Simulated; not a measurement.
1T (CdI2-type) HfSe2: enthalpy of formation by level of theory

No measured value is used here.

```csv
level (code),value (eV/atom)
LDA,-1.322
PBE,-1.341
PBEsol,-1.322
r²SCAN,-1.554
HSE06,-1.538
PBE0,-1.543
```

Density-functional levels without +SOC have no spin–orbit coupling, which shifts binding energies of heavy elements. LDA: LDA has no dispersion term either, though it tends to give short spacings of layers, chains or molecules. PBE, r²SCAN, HSE06, PBE0: for a layered or molecular solid the relaxed cell lies over 5 % above the published volume, where the minimum can be shallow. At least under PBE, r²SCAN and HSE06, the reference element selenium (trigonal) has a cell well above its measured volume, most of all under HSE06. PBE, PBEsol, r²SCAN, HSE06, PBE0: the cell comes from a level without a dispersion term, which matters for the spacing of layers, chains or molecules. Each level is taken at its own relaxed cell. Cutoffs and k meshes differ between the levels. The program's density-functional and Hartree–Fock values are scalar-relativistic unless marked +SOC, with PAW data made under PBE.

The program is a quantum-chemistry and plane-wave code.
